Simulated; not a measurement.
**Counterpoise correction, worked out**

The pair of HCl (SMILES Cl, atoms 1–2) and CH3NO (SMILES NC=O, atoms 3–8), both closed shells, in one local arrangement (a lower one may exist), relaxed at PBE0-D4/def2-TZVP:

```csv
atom,x (Å),y (Å),z (Å)
Cl1,-0.2478,0.2886,-2.6128
H2,0.5450,-0.1442,-1.6142
N3,-0.6755,0.2667,0.6787
C4,0.5337,-0.2952,0.7311
O5,1.2335,-0.5541,-0.2373
H6,-1.0776,0.5119,-0.2164
H7,-1.1911,0.4490,1.5200
H8,0.8799,-0.5227,1.7508
```

Basis: def2-TZVPPD; cores frozen in the correlated methods.

CCSD(T) total energies in eV:

| system | geometry | basis functions | energy |
| --- | --- | --- | --- |
| pair | pair | all | -17143.14001 |
| HCl | as in the pair | all (partner as ghosts) | -12526.27497 |
| CH3NO | as in the pair | all (partner as ghosts) | -4616.48477 |
| HCl | as in the pair | its own | -12526.24711 |
| CH3NO | as in the pair | its own | -4616.46003 |
| HCl | free (PBE0-D4 minimum) | its own | -12526.32009 |
| CH3NO | free (PBE0-D4 minimum) | its own | -4616.47294 |

Work out the interaction energy with and without the counterpoise correction, the superposition error, and the binding energy from the relaxed fragments.

Without correction: -17143.14001 − (-12526.24711) − (-4616.46003) = -0.43287 eV.
With correction (each fragment in the whole basis): -17143.14001 − (-12526.27497) − (-4616.48477) = -0.38027 eV = -8.77 kcal/mol.
The superposition error is the difference, 0.05260 eV, 12 % of the uncorrected value: each fragment borrows its partner's functions.
Deformation from the free shapes: 0.07298 eV for HCl and 0.01291 eV for CH3NO.
Binding energy from relaxed fragments: -0.38027 + 0.07298 + 0.01291 = -0.29438 eV = -6.79 kcal/mol (electronic, without zero-point energy; negative means bound). For comparison, the corrected interaction energy by CCSD(T) at an estimated basis limit (MP2 extrapolated from triple and quadruple zeta, plus CCSD(T) − MP2 in triple zeta) is -0.441 eV; triple zeta with the correction binds less.

T1 diagnostic: at most 0.018.

For scale, one of the runs: CCSD(T)/def2-TZVPPD, 233 basis functions, launched by `dft run in.yaml --threads 4 --pin off --events-out ev --progress --plain --max-ram 9574MiB`. Hardware: 4 CPU threads of an Arm Neoverse V2, shared host. Wall time 63 s; peak host memory 4.2 GiB.
